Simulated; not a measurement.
# How far each method lies from full CI for SiC⁺, quartet

Geometry: that of the SiC⁺, doublet, kept fixed.

```yaml
atoms:
  - { symbol: Si, position_ang: [0.0000, 0.0000, 0.0000] }
  - { symbol: C, position_ang: [0.0000, 0.0000, 1.8365] }
```

Basis cc-pVDZ. Correlated methods freeze the noble-gas cores, which leaves 7 electrons in 26 orbitals. Prefix R: restricted or restricted open-shell reference; prefix U: unrestricted. Active spaces: valence = (7e, 8o) chosen from the atoms' valence shells.

Full CI is exact within this basis and frozen core; it isn't the basis-set limit. The frozen core follows each run's orbitals, which can shift R against U totals by a few meV.

For open shells CISD is restricted-active-space CI with the open shells as a complete middle space.

The UHF ⟨S²⟩ is 3.753, the T1 diagnostic (RCCSD) is 0.0534 and the largest doubles amplitude (RCCSD) is 0.085. The T1 diagnostic (UCCSD) is 0.0525.

```json
{"level": "RHF", "E − E(full CI) (kJ/mol)": "410.1", "share of correlation (%)": "0.00", "wall time": "–"}
{"level": "UHF", "E − E(full CI) (kJ/mol)": "406.9", "share of correlation (%)": "0.78", "wall time": "–"}
{"level": "RMP2", "E − E(full CI) (kJ/mol)": "114.5", "share of correlation (%)": "72.08", "wall time": "–"}
{"level": "UMP2", "E − E(full CI) (kJ/mol)": "114.5", "share of correlation (%)": "72.08", "wall time": "–"}
{"level": "CISD", "E − E(full CI) (kJ/mol)": "36.6", "share of correlation (%)": "91.08", "wall time": "1.7 s"}
{"level": "RCCSD", "E − E(full CI) (kJ/mol)": "22.2", "share of correlation (%)": "94.59", "wall time": "–"}
{"level": "UCCSD", "E − E(full CI) (kJ/mol)": "22.0", "share of correlation (%)": "94.63", "wall time": "–"}
{"level": "RCCSD(T)", "E − E(full CI) (kJ/mol)": "6.4", "share of correlation (%)": "98.45", "wall time": "1.1 s"}
{"level": "UCCSD(T)", "E − E(full CI) (kJ/mol)": "6.3", "share of correlation (%)": "98.47", "wall time": "1.1 s"}
{"level": "BCCD(T)", "E − E(full CI) (kJ/mol)": "6.0", "share of correlation (%)": "98.53", "wall time": "0.78 s"}
{"level": "RCCSDT", "E − E(full CI) (kJ/mol)": "1.2", "share of correlation (%)": "99.70", "wall time": "–"}
{"level": "UCCSDT", "E − E(full CI) (kJ/mol)": "1.1", "share of correlation (%)": "99.72", "wall time": "–"}
{"level": "RCCSDT(Q)", "E − E(full CI) (kJ/mol)": "0.1", "share of correlation (%)": "99.98", "wall time": "3.8 s"}
{"level": "UCCSDT(Q)", "E − E(full CI) (kJ/mol)": "-0.1", "share of correlation (%)": "100.03", "wall time": "3.5 s"}
{"level": "CASSCF (valence space)", "E − E(full CI) (kJ/mol)": "239.6", "share of correlation (%)": "41.59", "wall time": "–"}
{"level": "NEVPT2 (valence space)", "E − E(full CI) (kJ/mol)": "54.8", "share of correlation (%)": "86.63", "wall time": "2.2 s"}
{"level": "MRCISD (valence space)", "E − E(full CI) (kJ/mol)": "12.5", "share of correlation (%)": "96.94", "wall time": "–"}
{"level": "MRCISD+Q (valence space)", "E − E(full CI) (kJ/mol)": "1.1", "share of correlation (%)": "99.73", "wall time": "3 s"}
```

The correlation energy at full CI, counted from RHF, is -4.251 eV. That run took 2.6 min on 1 thread of Arm Neoverse V1, shared host over 5,352,180 determinants.

Times hold each run's SCF and search for its determinant on a shared host, so for small cases they say little of a method's own cost; they ran on 1 thread of Arm Neoverse V1.

The full-CI state has the irrep A2 of C2v, in the program's axes (one component, if the state is degenerate).

Natural occupations of full CI about the gap: 1.952 1.879 1.002 0.972 0.972 0.061 0.061 0.033 0.009 0.009; effectively unpaired electrons, Σ n²(2−n)², 3.09.
